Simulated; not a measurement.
How the bulk modulus of cubic perovskite KNbO3 (cubic high-temperature phase) moves with the method

No measured value is used here.

```json
[
 {"level (code)": "LDA", "value (GPa)": "(withheld)", "cell (Å³/atom)": "12.36"},
 {"level (code)": "PBE", "value (GPa)": "176", "cell (Å³/atom)": "13.06"},
 {"level (code)": "PBE-D3(BJ)", "value (GPa)": "183", "cell (Å³/atom)": "12.84"},
 {"level (code)": "r²SCAN", "value (GPa)": "195", "cell (Å³/atom)": "12.76"},
 {"level (code)": "HSE06", "value (GPa)": "202", "cell (Å³/atom)": "12.62"}
]
```

Task: Some entries are withheld; supply them.

Result: 
- LDA, value (GPa): 205

LDA, PBE, PBE-D3(BJ), r²SCAN, HSE06: the relaxation could not lower the start's symmetry, so the cell can be a saddle point above a distorted one. Each level is taken at its own relaxed cell. Cutoffs and k meshes differ between the levels. The program's density-functional and Hartree–Fock values are scalar-relativistic unless marked +SOC, with PAW data made under PBE.
